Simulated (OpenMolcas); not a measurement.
# C4H12N+ (tetramethylammonium): a chain of runs

Aim: a single-point energy (singlet C4H12N+, HF/ANO-S-MB), then the energy (singlet C4H12N+, CASSCF(2,2)/ANO-S-VDZP), then the energy (singlet C4H12N+, MC-PDFT[tPBE](2,2)/ANO-S-VDZP), then the energy (singlet C4H12N+, PC-NEVPT2(2,2)/ANO-S-VDZP), then a single-point energy (singlet C4H12N+, CASPT2[IPEA 0](2,2)/ANO-S-VDZP), then a single-point energy (singlet C4H12N+, CASPT2(2,2)/ANO-S-VDZP), then a single-point energy (doublet [C4H12N]2+, MC-PDFT[tOPBE](1,2)/ANO-S-VDZP) of C4H12N. 

The results are computed with OpenMolcas 26.06.

1 further run of the same task is left out (set aside as unsound or not needed).

## (1) Starting point

The species is C4H12N+ (17 atoms), meant as a singlet with charge +1. As SMILES, `C[N+](C)(C)C`. The coordinates come from a PBE0-D4/def2-TZVP relaxation.

Bond lengths: C1–N2 1.490 Å, N2–C3 1.490 Å, N2–C4 1.490 Å, N2–C5 1.490 Å, C1–H6 1.089 Å, C1–H7 1.089 Å, C1–H8 1.089 Å, C3–H9 1.089 Å, C3–H10 1.089 Å, C3–H11 1.089 Å, C4–H12 1.089 Å, C4–H13 1.089 Å, C4–H14 1.089 Å, C5–H15 1.089 Å, C5–H16 1.089 Å, C5–H17 1.089 Å. Some angles: C1–N2–C3 109.5°, C1–N2–C4 109.5°, C1–N2–C5 109.5°, C3–N2–C4 109.5°, C3–N2–C5 109.5°, C4–N2–C5 109.5°, N2–C1–H6 109.0°, N2–C1–H7 109.0°, N2–C1–H8 109.0°, N2–C3–H9 109.0°.

## (2) The energy at HF/ANO-S-MB (run 1)

mol.xyz

```xyz
17

C     -0.234050     0.553880    -1.362890
N      0.000000     0.000000     0.000000
C      1.350380     0.409550     0.477270
C     -0.079970    -1.486730    -0.047740
C     -1.036350     0.523300     0.933360
H     -0.172930     1.639870    -1.318530
H      0.526810     0.165700    -2.037800
H     -1.222700     0.250490    -1.702900
H      1.512860    -0.000060     1.472720
H      1.399290     1.496580     0.509740
H      2.100630     0.023780    -0.210770
H      0.091340    -1.882340     0.951870
H      0.680870    -1.860010    -0.731020
H     -1.069090    -1.776580    -0.398080
H     -0.857060     0.114230     1.926140
H     -2.019010     0.218740     0.577400
H     -0.971000     1.609600     0.961230
```

step1.inp

```
&GATEWAY
 Coord = mol.xyz
 Basis = ANO-S-MB
 Group = NoSym

&SEWARD

&SCF
 Charge = 1
 PrOrbitals = 1 1

&LOCALISATION
 Occupied
 Freeze
 Pipek-Mezey

&LOCALISATION
 FileOrb = $Project.LocOrb
 Virtual
 Pipek-Mezey
```

Command:

```console
$ export MOLCAS_MEM=1860
$ pymolcas step1.inp > step1.log
```

Standard output:

```text
--- Start Module: gateway ---
[...]
--- Stop Module: gateway /rc=_RC_ALL_IS_WELL_ ---
[...]
      Basis functions           37
[...]
       Convergence after  12 Iterations
[...]
::    Total SCF energy                               -212.1296621229
[...]
      Total spin, S                                     0.0000000000
[...]
      Total electronic charge=   42.000000
      Total            charge=    1.000000
[...]
      Dipole Moment (debye):
      Origin of the operator (angstrom)=    0.0000    0.0000   -0.0000
                   X= -1.0556E-05               Y= -1.8503E-05               Z= -2.0372E-06           Total=  2.1400E-05
      Center of Charge (angstrom)
[...]
--- Start Module: localisation ---
[...]
--- Stop Module: localisation /rc=_RC_ALL_IS_WELL_ ---
--- Start Module: localisation ---
[...]
--- Stop Module: localisation /rc=_RC_ALL_IS_WELL_ ---
[...]
```

It took 3.9 s on 1 thread of Intel Xeon 6975P-C (Granite Rapids), shared host; peak memory 0.37 GiB.

## (3) The energy at CASSCF(2,2)/ANO-S-VDZP (RICD fitting) (run 2)

mol.xyz is that of step 2.

step2.inp

```
&GATEWAY
  Coord
  mol.xyz
  Basis
  ANO-S-MB
  Group
  NoSym

&SEWARD

&RASSCF
  FileOrb
  $CurrDir/step1.LocOrb
  Alter
  2
  1 15 21
  1 22 26
  Spin
  1
  Nactel
  2 0 0
  Inactive
  20
  Ras2
  2
  OrbListing
  Nothing
>>> COPY $Project.RunFile RUNFIL1
>>> COPY $Project.RasOrb INPORB

&GATEWAY
  Coord
  mol.xyz
  Basis
  ANO-S-VDZP
  Group
  NoSym
  RICD

&SEWARD
>>> COPY $Project.RunFile RUNFIL2

&EXPBAS

&RASSCF
  FileOrb
  $Project.ExpOrb
  Spin
  1
  Nactel
  2 0 0
  Inactive
  20
  Ras2
  2
  OrbListing
  Few
  OrbAppear
  Compact
```

Command:

```console
$ export MOLCAS_MEM=1860
$ pymolcas step2.inp > step2.log
```

Standard output:

```text
--- Start Module: gateway ---
[...]
--- Stop Module: gateway /rc=_RC_ALL_IS_WELL_ ---
[...]
      Basis functions           37
[...]
      Number of active orbitals                  2
[...]
      Spin quantum number                      0.0
[...]
      Active orbitals                            2
[...]
      Number of CSFs                             3
[...]
      Number of root(s) required                 1
[...]
      Convergence after  8 iterations
[...]
      printout of CI-coefficients larger than  0.05 for root  1
      energy=    -212.143031
      conf/sym  11     Coeff  Weight
             1  20   0.99587 0.99175
             3  02  -0.09081 0.00825
      Natural orbitals and occupation numbers for root  1
      sym 1:   1.983506   0.016494
      ************************************************************************************************************************
      *                                                    Final results                                                     *
[...]
::    RASSCF root number  1 Total energy:   -212.14303064
[...]
      Basis functions          130
[...]
--- Start Module: expbas ---
[...]
--- Stop Module: expbas /rc=_RC_ALL_IS_WELL_ ---
--- Start Module: rasscf ---
[...]
      Convergence after 12 iterations
[...]
      Natural orbitals and occupation numbers for root  1
      sym 1:   1.983338   0.016662
      ************************************************************************************************************************
      *                                                    Final results                                                     *
[...]
::    RASSCF root number  1 Total energy:   -212.74538641
[...]
      Total electronic charge=   42.000000
      Total            charge=    1.000000
[...]
      Dipole Moment (debye):
      Origin of the operator (angstrom)=    0.0000    0.0000   -0.0000
                   X= -1.3514E-03               Y= -1.8452E-02               Z= -2.6405E-04           Total=  1.8504E-02
      Center of Charge (angstrom)
[...]
--- Stop Module: rasscf /rc=_RC_ALL_IS_WELL_ ---
[...]
```

Run time: 13 s. Hardware: 1 thread of Intel Xeon 6975P-C (Granite Rapids), shared host; peak memory 0.37 GiB.

## (4) The energy at MC-PDFT[tPBE](2,2)/ANO-S-VDZP (RICD fitting) (run 3)

mol.xyz is that of step 3.

step3.input

```
>>> EXPORT MOLCAS_PRINT=2

&GATEWAY
  Coord=mol.xyz
  Basis=ANO-S-VDZP
  Group=NoSym
  RICD

&SEWARD

&RASSCF
  FileOrb=$CurrDir/step2.RasOrb
  Spin=1
  Nactel=2 0 0
  Inactive=20
  Ras2=2
  OrbListing=Few
  OrbAppear=Compact

&MCPDFT
  KSDFT=T:PBE
```

Command:

```console
$ export MOLCAS_MEM=1860
$ pymolcas step3.input > step3.log
```

Standard output:

```text
--- Start Module: gateway ---
[...]
--- Stop Module: gateway /rc=_RC_ALL_IS_WELL_ ---
[...]
      Basis functions          130
[...]
--- Start Module: rasscf ---
[...]
      Number of active orbitals                  2
[...]
      Spin quantum number                      0.0
[...]
      Active orbitals                            2
[...]
      Number of CSFs                             3
[...]
      Number of root(s) required                 1
[...]
      Convergence after  4 iterations
[...]
      printout of CI-coefficients larger than  0.05 for root  1
      energy=    -212.745386
      conf/sym  11     Coeff  Weight
             1  20   0.99583 0.99167
             3  02  -0.09128 0.00833
      Natural orbitals and occupation numbers for root  1
      sym 1:   1.983338   0.016662
      ************************************************************************************************************************
      *                                                    Final results                                                     *
[...]
::    RASSCF root number  1 Total energy:   -212.74538641
[...]
      Total electronic charge=   42.000000
      Total            charge=    1.000000
[...]
      Dipole Moment (debye):
      Origin of the operator (angstrom)=    0.0000    0.0000   -0.0000
                   X= -1.3622E-03               Y= -1.8450E-02               Z= -2.5432E-04           Total=  1.8502E-02
      Center of Charge (angstrom)
[...]
--- Stop Module: rasscf /rc=_RC_ALL_IS_WELL_ ---
[...]
--- Start Module: mcpdft ---
[...]
 ###    WARNING: Deprecation warning: KSDF should be replaced                ###
 ###    with FUNC keyword                                                    ###
 ###############################################################################
[...]
::    MCPDFT root number  1 Total energy:   -213.85608422
--- Stop Module: mcpdft /rc=_RC_ALL_IS_WELL_ ---
[...]
```

It took 10 s on 1 thread of Intel Xeon 6975P-C (Granite Rapids), shared host; peak memory 0.085 GiB.

## (5) A single-point energy at PC-NEVPT2(2,2)/ANO-S-VDZP (RICD fitting, pt2 variant PC-NEVPT2) (run 4)

mol.xyz is that of step 4.

step4.inp

```
&GATEWAY
 COORD
 mol.xyz
 BASIS
 ANO-S-VDZP
 GROUP
 NoSym
 RICD

&SEWARD

&RASSCF
 FILEORB
 $CurrDir/step2.RasOrb
 SPIN
 1
 NACTEL
 2 0 0
 INACTIVE
 20
 RAS2
 2
 ORBLISTING
 Few
 ORBAPPEAR
 Compact

&CASPT2
 PC-NEVPT2
```

Command:

```console
$ export MOLCAS_MEM=1860
$ pymolcas step4.inp > step4.log
```

Standard output:

```text
--- Start Module: gateway ---
[...]
--- Stop Module: gateway /rc=_RC_ALL_IS_WELL_ ---
[...]
      Basis functions          130
[...]
--- Start Module: rasscf ---
[...]
      Number of active orbitals                  2
[...]
      Spin quantum number                      0.0
[...]
      Active orbitals                            2
[...]
      Number of CSFs                             3
[...]
      Number of root(s) required                 1
[...]
      Convergence after  4 iterations
[...]
      printout of CI-coefficients larger than  0.05 for root  1
      energy=    -212.745386
      conf/sym  11     Coeff  Weight
             1  20   0.99583 0.99167
             3  02  -0.09128 0.00833
      Natural orbitals and occupation numbers for root  1
      sym 1:   1.983338   0.016662
      ************************************************************************************************************************
      *                                                    Final results                                                     *
[...]
::    RASSCF root number  1 Total energy:   -212.74538641
[...]
      Total electronic charge=   42.000000
      Total            charge=    1.000000
[...]
      Dipole Moment (debye):
      Origin of the operator (angstrom)=    0.0000    0.0000   -0.0000
                   X= -1.3622E-03               Y= -1.8450E-02               Z= -2.5432E-04           Total=  1.8502E-02
      Center of Charge (angstrom)
[...]
--- Stop Module: rasscf /rc=_RC_ALL_IS_WELL_ ---
[...]
--- Start Module: caspt2 ---
[...]
      E2 (Variational):          -0.7272173521
[...]
      E2 (Variational):          -0.7271796119
      Total energy:            -213.4725660250
[...]
      Reference weight:           0.80837
[...]
::    PC-NEVPT2 Root  1     Total energy:   -213.47260377
[...]
--- Stop Module: caspt2 /rc=_RC_ALL_IS_WELL_ ---
[...]
```

It took 7.8 s on 1 thread of Intel Xeon 6975P-C (Granite Rapids), shared host; peak memory 0.13 GiB.

## (6) The energy at CASPT2[IPEA 0](2,2)/ANO-S-VDZP (RICD fitting, ipea shift 0 Eh, pt2 variant SS) (run 5)

mol.xyz is that of step 5.

step5.inp

```
&GATEWAY
 Coord
 mol.xyz
 Basis
 ANO-S-VDZP
 Group
 NoSym
 RICD

&SEWARD

&RASSCF
 FileOrb
 $CurrDir/step2.RasOrb
 Spin
 1
 Nactel
 2 0 0
 Inactive
 20
 Ras2
 2
 OrbListing
 Few
 OrbAppear
 Compact

&CASPT2
 IPEA
 0
 Imaginary
 0.1
 Convergence
 0.0001
```

Command:

```console
$ export MOLCAS_MEM=1860
$ pymolcas step5.inp > step5.log
```

Standard output:

```text
--- Start Module: gateway ---
[...]
--- Stop Module: gateway /rc=_RC_ALL_IS_WELL_ ---
[...]
      Basis functions          130
[...]
--- Start Module: rasscf ---
[...]
      Number of active orbitals                  2
[...]
      Spin quantum number                      0.0
[...]
      Active orbitals                            2
[...]
      Number of CSFs                             3
[...]
      Number of root(s) required                 1
[...]
      Convergence after  4 iterations
[...]
      printout of CI-coefficients larger than  0.05 for root  1
      energy=    -212.745386
      conf/sym  11     Coeff  Weight
             1  20   0.99583 0.99167
             3  02  -0.09128 0.00833
      Natural orbitals and occupation numbers for root  1
      sym 1:   1.983338   0.016662
      ************************************************************************************************************************
      *                                                    Final results                                                     *
[...]
::    RASSCF root number  1 Total energy:   -212.74538641
[...]
      Total electronic charge=   42.000000
      Total            charge=    1.000000
[...]
      Dipole Moment (debye):
      Origin of the operator (angstrom)=    0.0000    0.0000   -0.0000
                   X= -1.3622E-03               Y= -1.8450E-02               Z= -2.5432E-04           Total=  1.8502E-02
      Center of Charge (angstrom)
[...]
--- Stop Module: rasscf /rc=_RC_ALL_IS_WELL_ ---
[...]
--- Start Module: caspt2 ---
[...]
      E2 (Variational):          -0.7311064277
      Total energy:            -213.4764928408
[...]
      Reference weight:           0.80703
[...]
::    CASPT2 Root  1     Total energy:   -213.47649284
[...]
--- Stop Module: caspt2 /rc=_RC_ALL_IS_WELL_ ---
[...]
```

Wall time 9.3 s (1 thread of Intel Xeon 6975P-C (Granite Rapids), shared host); peak memory 0.13 GiB.

## (7) The energy at CASPT2(2,2)/ANO-S-VDZP (RICD fitting, ipea shift 0.25 Eh, pt2 variant SS) (run 6)

mol.xyz is that of step 6.

step6.inp

```
>>> EXPORT MOLCAS_PRINT=2
&GATEWAY
Coord
mol.xyz
Basis
ANO-S-VDZP
Group
NoSym
RICD
&SEWARD
&RASSCF
FileOrb
$CurrDir/step2.RasOrb
Spin
1
Nactel
2 0 0
Inactive
20
Ras2
2
OrbListing
Few
OrbAppear
Compact
&CASPT2
IPEA
0.25
Imaginary
0.3
```

Command:

```console
$ export MOLCAS_MEM=1860
$ pymolcas step6.inp > step6.log
```

Standard output:

```text
--- Start Module: gateway ---
[...]
--- Stop Module: gateway /rc=_RC_ALL_IS_WELL_ ---
[...]
      Basis functions          130
[...]
--- Start Module: rasscf ---
[...]
      Number of active orbitals                  2
[...]
      Spin quantum number                      0.0
[...]
      Active orbitals                            2
[...]
      Number of CSFs                             3
[...]
      Number of root(s) required                 1
[...]
      Convergence after  4 iterations
[...]
      printout of CI-coefficients larger than  0.05 for root  1
      energy=    -212.745386
      conf/sym  11     Coeff  Weight
             1  20   0.99583 0.99167
             3  02  -0.09128 0.00833
      Natural orbitals and occupation numbers for root  1
      sym 1:   1.983338   0.016662
      ************************************************************************************************************************
      *                                                    Final results                                                     *
[...]
::    RASSCF root number  1 Total energy:   -212.74538641
[...]
      Total electronic charge=   42.000000
      Total            charge=    1.000000
[...]
      Dipole Moment (debye):
      Origin of the operator (angstrom)=    0.0000    0.0000   -0.0000
                   X= -1.3622E-03               Y= -1.8450E-02               Z= -2.5432E-04           Total=  1.8502E-02
      Center of Charge (angstrom)
[...]
--- Stop Module: rasscf /rc=_RC_ALL_IS_WELL_ ---
[...]
--- Start Module: caspt2 ---
[...]
      E2 (Variational):          -0.7301535437
      Total energy:            -213.4755399569
[...]
      Reference weight:           0.81099
[...]
::    CASPT2 Root  1     Total energy:   -213.47553996
[...]
--- Stop Module: caspt2 /rc=_RC_ALL_IS_WELL_ ---
[...]
```

Run time: 9.3 s. Hardware: 1 thread of Intel Xeon 6975P-C (Granite Rapids), shared host; peak memory 0.13 GiB.

## (8) Doublet [C4H12N]2+: a single-point energy at MC-PDFT[tOPBE](1,2)/ANO-S-VDZP (RICD fitting) (run 7)

step7.input

```
* C4H12N MC-PDFT

&GATEWAY
 Coord
 17
 angstrom
 C       -0.234050       0.553880      -1.362890
 N        0.000000       0.000000       0.000000
 C        1.350380       0.409550       0.477270
 C       -0.079970      -1.486730      -0.047740
 C       -1.036350       0.523300       0.933360
 H       -0.172930       1.639870      -1.318530
 H        0.526810       0.165700      -2.037800
 H       -1.222700       0.250490      -1.702900
 H        1.512860      -0.000060       1.472720
 H        1.399290       1.496580       0.509740
 H        2.100630       0.023780      -0.210770
 H        0.091340      -1.882340       0.951870
 H        0.680870      -1.860010      -0.731020
 H       -1.069090      -1.776580      -0.398080
 H       -0.857060       0.114230       1.926140
 H       -2.019010       0.218740       0.577400
 H       -0.971000       1.609600       0.961230
 Basis
 ANO-S-VDZP
 Group
 NoSym
 RICD

&SEWARD

&RASSCF
 FileOrb
 $CurrDir/step2.RasOrb
 Spin
 2
 Nactel
 1 0 0
 Inactive
 20
 Ras2
 2
 OrbListing
 Few
 OrbAppear
 Compact

&MCPDFT
 KSDFT
 T:OPBE
```

Command:

```console
$ export MOLCAS_MEM=1860
$ pymolcas step7.input > step7.log
```

Standard output:

```text
--- Start Module: gateway ---
[...]
--- Stop Module: gateway /rc=_RC_ALL_IS_WELL_ ---
[...]
      Basis functions          130
[...]
--- Start Module: rasscf ---
[...]
      Number of active orbitals                  2
[...]
      Spin quantum number                      0.5
[...]
      Active orbitals                            2
[...]
      Number of CSFs                             2
[...]
      Number of root(s) required                 1
[...]
 ###    WARNING: Large orbital rotation.                                     ###
 ###############################################################################
      Molecular orbital  22 of symmetry 1 MO space 2  weight is    0.076911
[...]
      Convergence after 25 iterations
[...]
      printout of CI-coefficients larger than  0.05 for root  1
      energy=    -212.044055
      conf/sym  11     Coeff  Weight
             1  u0   1.00000 1.00000
      Natural orbitals and occupation numbers for root  1
      sym 1:   1.000000   0.000000
      ************************************************************************************************************************
      *                                                    Final results                                                     *
[...]
::    RASSCF root number  1 Total energy:   -212.04405514
[...]
      Total electronic charge=   41.000000
      Total            charge=    2.000000
[...]
      Dipole Moment (debye):
      Origin of the operator (angstrom)=    0.0000    0.0000   -0.0000
                   X= -2.8859E+00               Y=  1.8971E+00               Z=  2.6327E+00           Total=  4.3426E+00
      Center of Charge (angstrom)
[...]
--- Stop Module: rasscf /rc=_RC_ALL_IS_WELL_ ---
[...]
--- Start Module: mcpdft ---
[...]
 ###    WARNING: Deprecation warning: KSDF should be replaced                ###
 ###    with FUNC keyword                                                    ###
 ###############################################################################
[...]
::    MCPDFT root number  1 Total energy:   -213.37208321
--- Stop Module: mcpdft /rc=_RC_ALL_IS_WELL_ ---
[...]
```

Wall time 18 s (1 thread of Intel Xeon 6975P-C (Granite Rapids), shared host); peak memory 0.085 GiB.

## (9) Summary of results

| quantity | value |
| --- | --- |
| run 1, HF/ANO-S-MB: total energy | -212.12966 Eh |
| run 1, HF/ANO-S-MB: HOMO energy | -22.28 eV |
| run 1, HF/ANO-S-MB: LUMO energy | 1.75 eV |
| run 1, HF/ANO-S-MB: HOMO–LUMO gap | 24.02 eV |
| run 2, CASSCF(2,2)/ANO-S-VDZP: total energy | -212.74539 Eh |
| run 3, MC-PDFT[tPBE](2,2)/ANO-S-VDZP: total energy | -213.85608 Eh |
| run 4, PC-NEVPT2(2,2)/ANO-S-VDZP: total energy | -213.47260 Eh |
| run 5, CASPT2[IPEA 0](2,2)/ANO-S-VDZP: total energy | -213.47649 Eh |
| run 6, CASPT2(2,2)/ANO-S-VDZP: total energy | -213.47554 Eh |
| doublet [C4H12N]2+: total energy | -213.37208 Eh |

**Reading.** Mulliken charges (run 4, PC-NEVPT2(2,2)/ANO-S-VDZP) of the CASSCF density run from -0.12 on C1 to +0.30 on N2. Mulliken charges (run 5, CASPT2[IPEA 0](2,2)/ANO-S-VDZP) of the CASSCF density run from -0.12 on C1 to +0.30 on N2. Mulliken charges (run 6, CASPT2(2,2)/ANO-S-VDZP) of the CASSCF density run from -0.12 on C1 to +0.30 on N2.
